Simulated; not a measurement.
Program: an electronic-structure code.

Input file:

```yaml
crystal:
  periodic: [false, false, false]
  atoms:
    - { symbol: C, position_ang: [-0.683707, 0.351806, -0.585785] }
    - { symbol: C, position_ang: [0.668352, -0.251461, -0.098817] }
    - { symbol: S, position_ang: [0.556931, -1.17329, 1.482384] }
    - { symbol: H, position_ang: [-1.446685, -0.43982, -0.706537] }
    - { symbol: H, position_ang: [-0.55032, 0.860316, -1.560252] }
    - { symbol: H, position_ang: [-1.067417, 1.094094, 0.139876] }
    - { symbol: H, position_ang: [1.038045, -0.972372, -0.855886] }
    - { symbol: H, position_ang: [1.42394, 0.560816, -0.029642] }
    - { symbol: H, position_ang: [0.149261, -0.076389, 2.19736] }
magnetization:
  spin_polarized: true
  initial_magnetization: 1
basis:
  gaussian: { orbitals: STO-3G }
hamiltonian:
  xc: pbe
  dispersion: d4
neb:
  order_check: false
  images: 7
  f_tol: 0.03
  max_iterations: 8
  initial_path: idpp
  optimiser: lbfgs
  climbing: immediate
  final_atoms:
    - { symbol: C, position_ang: [-0.70202619, 0.32575569, -0.57965671] }
    - { symbol: C, position_ang: [0.58939333, -0.40315697, -0.09947609] }
    - { symbol: S, position_ang: [0.59348166, -0.83103394, 1.68383789] }
    - { symbol: H, position_ang: [-0.65452439, 0.51884436, -1.66907069] }
    - { symbol: H, position_ang: [-0.81988079, 1.29740523, -0.06306662] }
    - { symbol: H, position_ang: [-1.59927181, -0.28682788, -0.37210063] }
    - { symbol: H, position_ang: [0.69337925, -1.36015865, -0.64974102] }
    - { symbol: H, position_ang: [1.47465285, 0.21711287, -0.35847508] }
    - { symbol: H, position_ang: [0.51319608, 0.47575929, 2.09044995] }
```

Run as:

```bash
$ dft run input.yaml --threads 1 --pin off --max-ram 2048MiB --backend cpu --events-out ev --progress --plain --runs-dir out
```

Does this input run?

The program refused the input.

```
Error: a molecule whose nuclei and cores have a total charge of 34 cannot have a net charge of 0 together with 1 unpaired electrons
```

Time and hardware: the PBE-D4/STO-3G path search behind this (9 atoms in its input) lasted 0.03 s of wall time on one thread of Arm Neoverse V2. The host was shared, so the time is rough. The program was a development build.
